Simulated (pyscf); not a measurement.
**Four-centre exchange: H₂B–CH₃ (SMILES BC) + HF (SMILES F) → H₃C–BH–F (SMILES CBF) + H₂ (SMILES [H][H])**

Gas phase, singlet surface, charge 0. Bonds broken: B2–H6, F8–H9. Bonds formed: B2–F8, H6–H9. Structures and frequencies: ωB97X-D3(BJ)/def2-SVP in PySCF.

Transition state (Å):

```xyz
9

C     -0.0639     0.3105    -0.6066
B     -0.8163     0.0296     0.7474
H      0.8597     0.8967    -0.4824
H     -0.7281     0.8583    -1.2966
H      0.1941    -0.6417    -1.0999
H     -0.9457     1.1278     1.4955
H     -1.8371    -0.6082     0.8256
F      0.2229    -0.5301     1.9104
H     -0.2761     0.4934     2.0190
```

One imaginary mode, 1127i cm⁻¹; descent along it reached the two sides named.

```
bond   change  reactant side (Å)  saddle  product side
-----  ------  -----------------  ------  ------------
B2–H6  breaks              1.221   1.335           3.0
F8–H9  breaks              0.929   1.144           3.0
B2–F8   forms              2.146   1.657         1.333
H6–H9   forms              2.146   1.061         0.760
```

Electronic energies relative to the separated reactants (kJ/mol):

| level | barrier | reaction energy | reverse barrier |
|---|---|---|---|
| ωB97X-D3(BJ)/def2-TZVP | 40.1 | -140.6 | 180.7 |
| PBE/def2-TZVP | 9.6 | -144.1 | 153.7 |
| r²SCAN/def2-TZVP | 17.8 | -149.8 | 167.6 |
| B3LYP-D3(BJ)/def2-TZVP | 38.9 | -145.1 | 184.0 |
| PBE0-D3(BJ)/def2-TZVP | 25.4 | -138.6 | 164.1 |
| M06-2X/def2-TZVP | 41.4 | -147.2 | 188.6 |
| ωB97M-D3(BJ)/def2-TZVP | 37.4 | -141.7 | 179.1 |
| HF/def2-TZVP | 119.4 | -134.4 | 253.7 |

With ωB97M-D3(BJ)/def2-TZVP energies and thermal terms (ideal gas, 1 atm, RRHO with modes under 100 cm⁻¹ raised to 100, one conformer, R ln 2 for chiral ones without a mode under 150 cm⁻¹), in kJ/mol:

```tsv
T (K)	ΔH‡	ΔG‡	ΔH	ΔG
298	37.0	78.8	-150.4	-144.8
600	33.9	122.7	-148.8	-139.7
900	33.7	167.3	-147.2	-135.5
1200	34.9	211.6	-146.0	-131.7
```

This is the saddle that the search found; another between the same sides may lie lower.
